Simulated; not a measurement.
Steps of a relaxation of C5H8O (`C=CC1(C)CO1`) with RKS PBE0-D4/def2-TZVP.

```sh
$ dft run in.yaml --threads 4 --pin off --events-out ev --progress --plain --max-ram 10444MiB
```

```yaml
crystal:
  periodic: [false, false, false]
  atoms:
    - {symbol: C, position_ang: [-1.419494, -1.024748, 1.199720]}
    - {symbol: C, position_ang: [-0.298831, -0.286632, 1.138797]}
    - {symbol: C, position_ang: [0.257707, 0.340843, -0.102278]}
    - {symbol: C, position_ang: [1.631675, -0.145003, -0.519124]}
    - {symbol: C, position_ang: [-0.649951, 0.964262, -1.087726]}
    - {symbol: O, position_ang: [0.080491, 1.777039, -0.166169]}
    - {symbol: H, position_ang: [-2.028206, -1.223383, 0.301211]}
    - {symbol: H, position_ang: [-1.772595, -1.460959, 2.148176]}
    - {symbol: H, position_ang: [0.301117, -0.119493, 2.053277]}
    - {symbol: H, position_ang: [2.002877, 0.434100, -1.386860]}
    - {symbol: H, position_ang: [1.605535, -1.220994, -0.786182]}
    - {symbol: H, position_ang: [2.354748, -0.019717, 0.313255]}
    - {symbol: H, position_ang: [-0.333121, 1.032040, -2.147100]}
    - {symbol: H, position_ang: [-1.745053, 0.923447, -0.930096]}
basis:
  gaussian: {orbitals: def2-TZVP}
hamiltonian: {xc: pbe0, dispersion: d4}
relax: {f_tol: 0.005, max_steps: 150}
```

Positions (Å) and forces (eV/Å) along the path, 9 of 11 steps:

```xyz
14
step=1 energy=-7355.0438 eV
C    -1.419   -1.025    1.200    0.428    0.288   -0.072
C    -0.299   -0.287    1.139   -0.460   -0.351    0.211
C     0.258    0.341   -0.102   -0.228    0.309   -0.166
C     1.632   -0.145   -0.519    0.154   -0.012   -0.030
C    -0.650    0.964   -1.088    0.055   -0.141    0.069
O     0.080    1.777   -0.166   -0.124   -0.644   -0.255
H    -2.028   -1.223    0.301    0.346    0.125    0.498
H    -1.773   -1.461    2.148    0.230    0.250   -0.530
H     0.301   -0.119    2.053   -0.341   -0.094   -0.484
H     2.003    0.434   -1.387   -0.210   -0.273    0.412
H     1.606   -1.221   -0.786   -0.020    0.523    0.132
H     2.355   -0.020    0.313   -0.359   -0.054   -0.382
H    -0.333    1.032   -2.147   -0.136    0.005    0.637
H    -1.745    0.923   -0.930    0.663    0.068   -0.041
14
step=2 energy=-7355.1123 eV
C    -1.405   -1.016    1.189    0.045    0.018   -0.023
C    -0.300   -0.284    1.134   -0.038   -0.050    0.043
C     0.254    0.337   -0.101   -0.111    0.252   -0.062
C     1.620   -0.145   -0.514    0.022   -0.015   -0.007
C    -0.646    0.951   -1.082    0.047   -0.007    0.053
O     0.082    1.765   -0.170   -0.028   -0.293   -0.074
H    -2.008   -1.205    0.301    0.097    0.014    0.134
H    -1.747   -1.460    2.122    0.042    0.085   -0.138
H     0.289   -0.118    2.040   -0.078   -0.033   -0.142
H     1.981    0.424   -1.377   -0.059   -0.080    0.118
H     1.590   -1.211   -0.773    0.006    0.144    0.035
H     2.335   -0.016    0.309   -0.105   -0.015   -0.112
H    -0.332    1.024   -2.127   -0.033   -0.019    0.183
H    -1.727    0.925   -0.922    0.192    0.000   -0.007
14
step=3 energy=-7355.1174 eV
C    -1.398   -1.018    1.182   -0.029    0.012    0.010
C    -0.298   -0.283    1.131    0.012    0.010    0.000
C     0.253    0.340   -0.098    0.010    0.043   -0.025
C     1.612   -0.145   -0.514   -0.005    0.004   -0.001
C    -0.644    0.951   -1.075    0.006    0.000    0.002
O     0.085    1.763   -0.168    0.003   -0.087    0.014
H    -1.983   -1.226    0.292   -0.028    0.027   -0.001
H    -1.757   -1.434    2.116    0.028   -0.054   -0.008
H     0.287   -0.119    2.033   -0.013    0.043    0.027
H     1.968    0.419   -1.376    0.012    0.008   -0.017
H     1.580   -1.206   -0.769    0.000   -0.015   -0.003
H     2.327   -0.015    0.302    0.017    0.002    0.012
H    -0.330    1.019   -2.114    0.009    0.005   -0.018
H    -1.718    0.925   -0.913   -0.020    0.003    0.008
14
step=5 energy=-7355.1188 eV
C    -1.398   -1.017    1.183    0.003   -0.001    0.004
C    -0.300   -0.280    1.132   -0.003   -0.005    0.003
C     0.253    0.341   -0.099   -0.004    0.031    0.001
C     1.612   -0.146   -0.513    0.000   -0.007    0.000
C    -0.644    0.951   -1.077   -0.006   -0.002   -0.009
O     0.086    1.762   -0.169    0.007   -0.018    0.004
H    -1.992   -1.213    0.296    0.001   -0.003    0.001
H    -1.744   -1.454    2.113   -0.001    0.000   -0.005
H     0.284   -0.112    2.035    0.001    0.001    0.001
H     1.969    0.416   -1.377    0.001    0.000   -0.002
H     1.580   -1.208   -0.766    0.001   -0.001    0.001
H     2.327   -0.014    0.303    0.001    0.001    0.001
H    -0.329    1.019   -2.116    0.001    0.001    0.000
H    -1.718    0.926   -0.915   -0.001    0.001    0.002
14
step=7 energy=-7355.1189 eV
C    -1.397   -1.018    1.182    0.006   -0.003    0.001
C    -0.300   -0.279    1.133    0.002    0.001   -0.003
C     0.253    0.343   -0.098   -0.004    0.016    0.004
C     1.611   -0.147   -0.513   -0.003    0.000    0.001
C    -0.644    0.952   -1.076   -0.004    0.000   -0.004
O     0.088    1.763   -0.169    0.005   -0.013    0.003
H    -1.987   -1.217    0.293   -0.004   -0.002    0.001
H    -1.744   -1.456    2.111    0.001    0.001   -0.002
H     0.282   -0.107    2.037   -0.003    0.001    0.002
H     1.968    0.412   -1.379    0.001    0.001   -0.004
H     1.578   -1.210   -0.762   -0.001   -0.004   -0.001
H     2.328   -0.014    0.301    0.001    0.001    0.002
H    -0.330    1.020   -2.116    0.002    0.000   -0.001
H    -1.718    0.930   -0.913    0.000    0.000    0.001
14
step=8 energy=-7355.1189 eV
C    -1.395   -1.021    1.181    0.001    0.003   -0.004
C    -0.301   -0.277    1.133    0.000    0.004   -0.003
C     0.252    0.344   -0.098    0.000   -0.009    0.000
C     1.610   -0.148   -0.513    0.002    0.001   -0.001
C    -0.644    0.954   -1.076   -0.002    0.000    0.000
O     0.089    1.763   -0.169    0.001    0.005    0.001
H    -1.983   -1.221    0.292    0.000   -0.001    0.000
H    -1.742   -1.458    2.110    0.001   -0.002    0.003
H     0.279   -0.103    2.038   -0.003    0.001    0.000
H     1.966    0.408   -1.381   -0.001   -0.001    0.001
H     1.575   -1.212   -0.759    0.000    0.001    0.001
H     2.327   -0.013    0.301   -0.001    0.000   -0.001
H    -0.330    1.021   -2.116    0.000    0.000    0.002
H    -1.718    0.933   -0.912    0.001    0.000    0.000
14
step=9 energy=-7355.1189 eV
C    -1.394   -1.022    1.180    0.001   -0.002   -0.005
C    -0.301   -0.276    1.133    0.000    0.004   -0.001
C     0.252    0.345   -0.098    0.001   -0.013   -0.001
C     1.609   -0.149   -0.513    0.001    0.001   -0.001
C    -0.644    0.956   -1.076    0.000    0.002    0.003
O     0.091    1.764   -0.169   -0.001    0.007    0.000
H    -1.980   -1.226    0.290    0.000    0.001    0.001
H    -1.741   -1.460    2.109    0.001    0.000    0.003
H     0.277   -0.099    2.039   -0.002    0.001    0.000
H     1.965    0.405   -1.382   -0.001   -0.001    0.002
H     1.573   -1.213   -0.757    0.000    0.002    0.001
H     2.327   -0.014    0.300   -0.001   -0.001   -0.002
H    -0.329    1.023   -2.115    0.000    0.000    0.001
H    -1.718    0.936   -0.912    0.001    0.000   -0.001
14
step=10 energy=-7355.1190 eV
C    -1.392   -1.025    1.179   -0.004    0.003   -0.001
C    -0.302   -0.274    1.134    0.000    0.003    0.001
C     0.252    0.346   -0.098    0.002   -0.008   -0.001
C     1.608   -0.151   -0.513   -0.001    0.001    0.000
C    -0.643    0.958   -1.076    0.003    0.003    0.005
O     0.093    1.765   -0.169   -0.002    0.003   -0.001
H    -1.976   -1.232    0.289    0.002   -0.002    0.000
H    -1.739   -1.462    2.108    0.001    0.000    0.000
H     0.272   -0.092    2.040    0.000   -0.001    0.000
H     1.964    0.402   -1.384    0.000    0.000    0.001
H     1.570   -1.215   -0.756    0.000    0.000    0.000
H     2.327   -0.014    0.299    0.000   -0.001    0.000
H    -0.329    1.024   -2.115    0.000    0.000   -0.001
H    -1.717    0.940   -0.910   -0.001   -0.001   -0.001
14
step=11 energy=-7355.1190 eV
C    -1.392   -1.025    1.180    0.000   -0.003    0.000
C    -0.303   -0.273    1.134   -0.001    0.001    0.001
C     0.252    0.346   -0.098    0.002   -0.001    0.000
C     1.608   -0.151   -0.514   -0.001    0.000    0.000
C    -0.643    0.959   -1.075    0.002    0.001    0.002
O     0.093    1.765   -0.169   -0.001    0.000   -0.001
H    -1.975   -1.234    0.289    0.000    0.001    0.000
H    -1.739   -1.461    2.109    0.000    0.001   -0.001
H     0.272   -0.091    2.040    0.000    0.001    0.000
H     1.964    0.402   -1.384    0.000    0.001    0.000
H     1.570   -1.215   -0.757    0.000   -0.001   -0.001
H     2.326   -0.015    0.299    0.000    0.000    0.001
H    -0.329    1.025   -2.115    0.000    0.000   -0.002
H    -1.717    0.940   -0.910   -0.001    0.000    0.000
```

It took 37 s on 4 threads of an Intel Xeon Platinum 8375C on a shared host, with 0.72 GiB of host memory at the peak.
